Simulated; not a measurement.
Cubic ReO3, treated with LDA (PAW).

The run printed, among other lines:

```
Crystal: 4 atoms, lattice volume = 52.730 Å³
Basis set: ecut = 520 eV, 1365 PW (Γ), exchange–correlation on 60×60×60 points (8 copies of the dense FFT grid, shifted against one another)
Bands: 21, of which v1, the nominal top of the filled ones, is band 17 counted from 1 (16 counted from 0)
Symmetry: 48 space group operations
Space group: Pm-3m (ITA 221), of the structure as read, at distance tolerance 3.7e-5 Å
k-points: 120 of 2744
Functional: x = slater, c = lda
SCF iter   1: F=—  HF=-12272.765964 eV  |F-HF|=—  |Δ(HF+E_count)|=         —  Δρ=2.15e-2  dr2=2.47e-1
SCF iter   2: F=—  HF=-12272.720394 eV  |F-HF|=—  |Δ(HF+E_count)|=   4.56e-2  Δρ=8.42e-3  dr2=1.60e-2
  ...
SCF iter   6: F=—  HF=-12272.714321 eV  |F-HF|=—  |Δ(HF+E_count)|=   3.14e-6  Δρ=4.18e-6  dr2=7.47e-9
SCF iter   7: F=-12272.714321 eV  HF=-12272.714321 eV  |F-HF|=2.00e-11  |Δ(HF+E_count)|=  5.82e-11  Δρ=3.55e-7  dr2=2.84e-11
SCF 1 converged in 7 iterations: F = -12272.714321 eV  dr2 = 2.84e-11
SCF converged after 7 iterations
Free energy (F): -12272.714321 eV
Internal energy: -12272.702627 eV  (E = F + TS)
E sigma→0 (E₀):  -12272.708474 eV
Fermi energy:    7.823631 eV
--- Forces (eV/Å), atoms counted from 1 ---
  atom   1  Re    -0.00000000     0.00000000     0.00000000
  atom   2  O      0.00000000    -0.00000000    -0.00000000
  atom   3  O      0.00000000     0.00000000    -0.00000000
  atom   4  O      0.00000000     0.00000000     0.00000000
--- Stress (GPa, compression-positive) ---
       -5.550693       0.000000       0.000000
        0.000000      -5.550693       0.000000
        0.000000       0.000000      -5.550693
  P = ⅓ Tr σ = -5.5507 GPa (-55.507 kbar)
```

Write an input file that produces this run.

Several could match; the one computed here: 
Input:
```yaml
crystal:
  lattice:
    - [3.7499, 0.0, 0.0]
    - [0.0, 3.7499, 0.0]
    - [0.0, 0.0, 3.7499]
  atoms:
    - { symbol: Re, position: [0.0, 0.0, 0.0] }
    - { symbol: O, position: [0.5, 0.0, 0.0] }
    - { symbol: O, position: [0.0, 0.5, 0.0] }
    - { symbol: O, position: [0.0, 0.0, 0.5] }
basis:
  ecutwfc: 520
  ecutrho_ratio: 4
  xc_grid: 2
kpoints:
  mp_grid: { grid: [14, 14, 14] }
hamiltonian:
  xc: lda
  dispersion: none
  pseudopotentials: { kind: paw }
scf:
  occupations: { method: fermi_dirac, width: 0.05 }
  convergence: { dr2_threshold: 0.0000000004 }
output:
  forces: true
  stress: true
  eigenvalues: true
```

The PAW data were made under PBE.

Note: cell and atoms aren't relaxed at this level (pressure -5.6 GPa).
